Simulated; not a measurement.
`CSCO` → `[CH2]SC`• + `[OH]`•  (homolysis of the C–O bond)

Calculated with an electronic-structure code (gas phase, PBE0-D4/def2-TZVP geometries, no zero-point term in ΔE). CCSD(T)/CBS adds triple-zeta CCSD(T) − MP2 to the extrapolated MP2 energy (def2 sets, frozen cores). This one scheme is used for every species. Functionals use def2-TZVPP. No spin–orbit coupling; open shells (•) take unrestricted orbitals. One conformer a species, not always the lowest.

| level | ΔE (kcal/mol) |
| --- | --- |
| PBE-QIDH | 92.6 |
| BHLYP | 82.7 |

**Question.** What does CCSD(T)/CBS give? (Estimate.)

**Answer.** The program gave: +94.5 kcal/mol. The listed levels differ from it by -1.9, -11.8 kcal/mol.

Largest T1 diagnostic among the species: 0.018.

In def2-TZVPP, CCSD(T) changes the Hartree–Fock value by +34.9 kcal/mol (the triples alone add +3.0 kcal/mol) and MP2 changes it by +43.0 kcal/mol; breaking electron pairs costs correlation energy, which Hartree–Fock lacks. From r2SCAN to r2SCAN0 (25 % exact exchange), in def2-TZVPP and without D4, ΔE moves by −2.5 kcal/mol: exact exchange takes away binding that semilocal exchange gives to molecules. The D4 term adds +1.7 kcal/mol with B3LYP and +0.9 kcal/mol with PBE0; it sums over pairs of atoms, weighted by their polarisabilities, and B3LYP, whose exchange is more repulsive, gets the larger term.

B3LYP here is the variant with VWN-RPA as its local correlation; programs differ in this.

CCSD(T)/CBS has its own doubt, a few kJ/mol and more with outer-core shells, so smaller differences from it don't rank the levels.

Wall times of runs on species here (2 to 10 atoms): PBE0-D4/def2-TZVPP single point (3 runs), 0.41 to 3.4 s each; PBE0-D4/def2-TZVP relaxation (3 runs), 1.4 to 26 s each; PBE0-D4/def2-TZVP vibrational analysis (3 runs), 2.7 s to 2 min each; CCSD(T)/def2-TZVPP single point (3 runs), 1.1 to 98 s each. They ran on 2 threads of AMD EPYC 7B13 or AMD EPYC 7R13 (where recorded). Some hosts were shared with other jobs. The program was a development build.
